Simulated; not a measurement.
# CH3S: harmonic frequencies at the relaxed geometry

At which frequencies does CH3S vibrate? A script is to give harmonic frequencies at the relaxed geometry; the system is CH3S.

All numbers are computed with an electronic-structure code, driven from Python. Level of theory: MP2/6-31G*.

## (1) The system

Bond lengths: C1–S2 1.777 Å, C1–H3 1.109 Å, C1–H4 1.109 Å, C1–H5 1.109 Å. Angles: S2–C1–H3 109.5°, S2–C1–H4 109.5°, S2–C1–H5 109.5°, H3–C1–H4 109.5°, H3–C1–H5 109.5°, H4–C1–H5 109.5°.

No structure file is read: the coordinates are typed or built in the script.

## (2) The script

File ch3s_freq.py:

```python
"""Harmonic frequencies of CH3S at its relaxed geometry."""

from dataclasses import dataclass
import itertools

import dft as az
from ase import Atoms
from ase.data import atomic_numbers, covalent_radii
import numpy as np


@dataclass
class Options:
    basis: str = "6-31G*"
    method: str = "MP2"


settings = Options()

atoms = Atoms(["C", "S", "H", "H", "H"], positions=[
    (-0.1333, -0.0067, -0.0031),
    (1.6408, 0.0821, 0.0387),
    (-0.4513, -0.6561, -0.8445),
    (-0.505, -0.4307, 0.9523),
    (-0.5513, 1.0114, -0.1433),
])
mol = az.Crystal.molecule_from_ase(atoms)

setup = mol.calculation()
setup = setup.basis(gaussian=settings.basis)
setup = setup.correlation(settings.method)
setup = setup.spin("collinear", total=1)
symbols = [site.symbol for site in mol.cartesian_sites]
start = np.array([site.position_ang for site in mol.cartesian_sites], dtype=float)
r = setup.relax(force_tolerance=0.003, max_steps=100).run(threads=1).report
end = np.array(r["positions_ang"])

# pairs closer than 1.2 times the sum of covalent radii, before or after
radius = [covalent_radii[atomic_numbers[s]] for s in symbols]
span = lambda where, i, j: np.linalg.norm(where[i] - where[j])
bonded = [(i, j) for i, j in itertools.combinations(range(len(symbols)), 2) if min(span(start, i, j), span(end, i, j)) < 1.2 * (radius[i] + radius[j])]
print("pair        before    after (A)")
for i, j in bonded:
    print(f"{symbols[i]}{i}-{symbols[j]}{j}".ljust(10), f"{span(start, i, j):8.4f} {span(end, i, j):8.4f}")

# same settings at the minimum
minimum = az.Crystal.molecule()
for symbol, place in zip(symbols, end):
    minimum = minimum.atom(symbol, place.tolist())
vibrating = (
    minimum.calculation()
    .basis(gaussian=settings.basis)
    .correlation(settings.method)
    .spin("collinear", total=1)
    .phonons(temperatures=(200, 600, 100))
)
vib = vibrating.run(threads=1).report["vibrations"]
sums = vib["harmonic_sums"]
modes = [m["omega_inv_cm"] for m in sums["modes_at_gamma"] if m["rigid_motion"] == "no"]
print("frequencies (1/cm):", " ".join(f"{w:.0f}" for w in modes))
print("imaginary modes:", sum(w < 0 for w in modes), " zero-point energy:", round(sums["zero_point_energy_ev"], 4), "eV")
print("T (K)   F_vib (eV)   S_vib (meV/K)   C_vib (meV/K)")
for row in zip(sums["temperatures_k"], sums["vibrational_free_energy_ev"], vib["entropy_ev_per_k"], vib["heat_capacity_ev_per_k"]):
    print(f"{row[0]:6.1f} {row[1]:11.4f} {1000 * row[2]:13.4f} {1000 * row[3]:15.4f}")

# all hydrogen replaced by deuterium
heavier = vibrating.phonons(masses={"H": 2.014102}).run(threads=1).report["vibrations"]["harmonic_sums"]
print("deuterated (1/cm):", " ".join(f"{m['omega_inv_cm']:.0f}" for m in heavier["modes_at_gamma"] if m["rigid_motion"] == "no"))
print("zero-point energy falls by", round(sums["zero_point_energy_ev"] - heavier["zero_point_energy_ev"], 4), "eV")
```

## (3) The calls as engine input

The package turns the script's settings into the engine's input (first run):

```yaml
crystal:
  periodic: [false, false, false]
  atoms:
    - { symbol: C, position_ang: [-0.1333, -0.0067, -0.0031] }
    - { symbol: S, position_ang: [1.6408, 0.0821, 0.0387] }
    - { symbol: H, position_ang: [-0.4513, -0.6561, -0.8445] }
    - { symbol: H, position_ang: [-0.505, -0.4307, 0.9523] }
    - { symbol: H, position_ang: [-0.5513, 1.0114, -0.1433] }
basis:
  gaussian:
    orbitals: "6-31G*"
magnetization:
  spin_polarized: true
  initial_magnetization: 1.0
correlation:
  method: mp2
relax:
  f_tol: 0.003
  max_steps: 100
```

## (4) Running it

Started as:

```
$ python ch3s_freq.py
```

Log:

```text
pair        before    after (A)
C0-S1        1.7768   1.8008
C0-H2        1.1094   1.0908
C0-H3        1.1094   1.0909
C0-H4        1.1095   1.0955
frequencies (1/cm): 623 760 932 1427 1467 1543 3107 3197 3216
imaginary modes: 0  zero-point energy: 1.0087 eV
T (K)   F_vib (eV)   S_vib (meV/K)   C_vib (meV/K)
 200.0      1.0085        0.0086          0.0365
 300.0      1.0064        0.0360          0.1057
 400.0      1.0008        0.0765          0.1786
 500.0      0.9908        0.1237          0.2448
 600.0      0.9760        0.1735          0.3023
deuterated (1/cm): 479 681 739 1046 1082 1127 2228 2365 2378
zero-point energy falls by 0.2571 eV
```

It took 48 s on 1 thread of Arm Neoverse V1, shared host; peak memory 0.17 GiB.

## (5) Inputs of later runs

The engine's inputs for the other runs:

Run 2, against run 1:

```diff
@@ -4,5 +4,5 @@
-    - { symbol: C, position_ang: [-0.1333, -0.0067, -0.0031] }
-    - { symbol: S, position_ang: [1.6408, 0.0821, 0.0387] }
-    - { symbol: H, position_ang: [-0.4513, -0.6561, -0.8445] }
-    - { symbol: H, position_ang: [-0.505, -0.4307, 0.9523] }
-    - { symbol: H, position_ang: [-0.5513, 1.0114, -0.1433] }
+    - { symbol: C, position_ang: [-0.13332831830227546, -0.0292099956143453, -0.0003038813888726158] }
+    - { symbol: S, position_ang: [1.661927538251193, 0.1069466778321851, 0.03602676166515991] }
+    - { symbol: H, position_ang: [-0.47353762020750495, -0.6417073847829262, -0.8363480354610997] }
+    - { symbol: H, position_ang: [-0.5259189172962209, -0.4187460349355847, 0.9399733736959932] }
+    - { symbol: H, position_ang: [-0.5292426824451918, 0.982716737500671, -0.1392482185111806] }
@@ -17,3 +17,5 @@
-relax:
-  f_tol: 0.003
-  max_steps: 100
+phonons:
+  temperatures:
+    t_min: 200.0
+    t_max: 600.0
+    t_step: 100.0
```

Run 3, against run 1:

```diff
@@ -4,5 +4,5 @@
-    - { symbol: C, position_ang: [-0.1333, -0.0067, -0.0031] }
-    - { symbol: S, position_ang: [1.6408, 0.0821, 0.0387] }
-    - { symbol: H, position_ang: [-0.4513, -0.6561, -0.8445] }
-    - { symbol: H, position_ang: [-0.505, -0.4307, 0.9523] }
-    - { symbol: H, position_ang: [-0.5513, 1.0114, -0.1433] }
+    - { symbol: C, position_ang: [-0.13332831830227546, -0.0292099956143453, -0.0003038813888726158] }
+    - { symbol: S, position_ang: [1.661927538251193, 0.1069466778321851, 0.03602676166515991] }
+    - { symbol: H, position_ang: [-0.47353762020750495, -0.6417073847829262, -0.8363480354610997] }
+    - { symbol: H, position_ang: [-0.5259189172962209, -0.4187460349355847, 0.9399733736959932] }
+    - { symbol: H, position_ang: [-0.5292426824451918, 0.982716737500671, -0.1392482185111806] }
@@ -17,3 +17,7 @@
-relax:
-  f_tol: 0.003
-  max_steps: 100
+phonons:
+  temperatures:
+    t_min: 200.0
+    t_max: 600.0
+    t_step: 100.0
+  masses:
+    - { species: H, mass: 2.014102 }
```

## (6) The runs side by side

The 3 runs, in the order started:

```csv
run,kind of run,energy from run 2 (eV),<S²>,SCF cycles in all,CPU time (s)
1,relaxation,0.0000,0.76,336,9.7
2,phonons,0.0000,0.76,352,19
3,phonons,0.0000,0.76,352,19
```

## (7) Path of the relaxation of run 1

Relaxation path:

| step | E - E(step 1) (eV) | largest force component (eV/Å) |
| --- | --- | --- |
| 1 | 0.0000 | 0.7983 |
| 2 | -0.0330 | 0.4168 |
| 3 | -0.0352 | 0.1500 |
| 4 | -0.0360 | 0.0632 |
| 5 | -0.0364 | 0.1035 |
| 6 | -0.0367 | 0.0992 |
| 7 | -0.0368 | 0.0266 |
| 8 | -0.0369 | 0.0023 |

Step 1 is the start.

Before: Bond lengths: C1–S2 1.777 Å, C1–H3 1.109 Å, C1–H4 1.109 Å, C1–H5 1.109 Å. Angles: S2–C1–H3 109.5°, S2–C1–H4 109.5°, S2–C1–H5 109.5°, H3–C1–H4 109.5°, H3–C1–H5 109.5°, H4–C1–H5 109.5°.

After: Bond lengths: C1–S2 1.801 Å, C1–H3 1.091 Å, C1–H4 1.091 Å, C1–H5 1.095 Å. Angles: S2–C1–H3 111.6°, S2–C1–H4 111.6°, S2–C1–H5 107.0°, H3–C1–H4 110.4°, H3–C1–H5 108.0°, H4–C1–H5 108.0°.

## (8) Harmonic frequencies

Frequencies (cm⁻¹; negative: imaginary): 623, 760, 932, 1427, 1467, 1543, 3107, 3197, 3216.

## (9) Outcome

```
         quantity      value
    runs compared          3
highest frequency  3216 cm⁻¹
  imaginary modes          0
zero-point energy   1.009 eV
```

Run 1: The relaxation took 7 moves; the largest shift is 0.036 Å, of atom 5 (H). All frequencies are real, so the geometry is a minimum. The values are harmonic; measured fundamentals also hold anharmonic shifts, mostly downward for stretches. The frequencies are harmonic and unscaled, in a modest basis. 
